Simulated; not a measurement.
Born–Oppenheimer molecular dynamics of C₂H₇B (10 atoms, charge 0, multiplicity 1). It starts from a relaxed structure.

These are results of RKS PBE0-D4/def2-SVPD, not measurements.

```json
{
  "ensemble": "NVT, Nosé–Hoover chain",
  "time step": "0.5 fs",
  "steps asked": "150",
  "set temperature": "300 K",
  "thermostat": "time constant 100 fs, chain length 1",
  "seed": "790501"
}
```

First frame:

```xyz
10
Properties=species:S:1:pos:R:3
B -0.059 -0.103 0.039
C -0.014 0.040 1.594
H -0.991 -0.004 2.096
H 0.691 -0.652 2.080
H 0.401 1.050 1.782
H 0.981 -0.327 -0.548
C -1.370 0.024 -0.800
H -1.665 -1.019 -1.033
H -2.219 0.483 -0.272
H -1.229 0.508 -1.778
```

Q: What does the run give?

A: The run went to its last step.

```yaml
steps_done: 150
time_covered: 75 fs
mean_temperature_over_the_second_half: 181 K
spread_of_the_potential_energy_over_the_second_half: 3.2 meV per atom
mean_potential_energy_of_the_second_half_above_the_start: 14.8 meV per atom
```

The conserved energy stayed within 0.13 meV per atom of its start (net change 0.077 meV per atom), so the integration is sound. The mean temperature of the second half is 40 % below the set value. A run of 0.075 ps of so small a system gives no equilibrium averages.

Q: What happens to the structure?

A: The same pairs are bonded in the first frame and the last. Pairs count as bonded within 1.25 times the sum of covalent radii (0.12 Å more for H–H). This is one draw of velocities; another would differ in detail.

Q: How do temperature and energy run in time?

A: 
| time (fs) | T (K) | potential energy less start (eV) | conserved less start (meV/atom) |
| --- | --- | --- | --- |
| 0 | 300 | 0.000 | 0.00 |
| 3.5 | 182 | 0.123 | 0.09 |
| 7 | 94 | 0.214 | 0.12 |
| 10.5 | 191 | 0.114 | 0.03 |
| 14 | 199 | 0.107 | 0.08 |
| 17.5 | 138 | 0.171 | 0.10 |
| 21 | 167 | 0.141 | 0.06 |
| 24.5 | 210 | 0.099 | 0.08 |
| 28 | 181 | 0.130 | 0.08 |
| 31.5 | 171 | 0.142 | 0.06 |
| 35 | 191 | 0.123 | 0.10 |
| 38.5 | 202 | 0.113 | 0.05 |
| 42 | 143 | 0.177 | 0.08 |
| 45.5 | 146 | 0.175 | 0.12 |
| 49 | 236 | 0.084 | 0.04 |
| 52.5 | 217 | 0.108 | 0.07 |
| 56 | 152 | 0.179 | 0.11 |
| 59.5 | 178 | 0.154 | 0.05 |
| 63 | 193 | 0.142 | 0.09 |
| 66.5 | 204 | 0.134 | 0.08 |
| 70 | 176 | 0.167 | 0.06 |
| 73.5 | 151 | 0.196 | 0.11 |

Run time: 3.8 min on 2 threads of Intel(R) Xeon(R) Platinum 8488C (Sapphire Rapids) (shared host), peak memory 0.26 GiB.
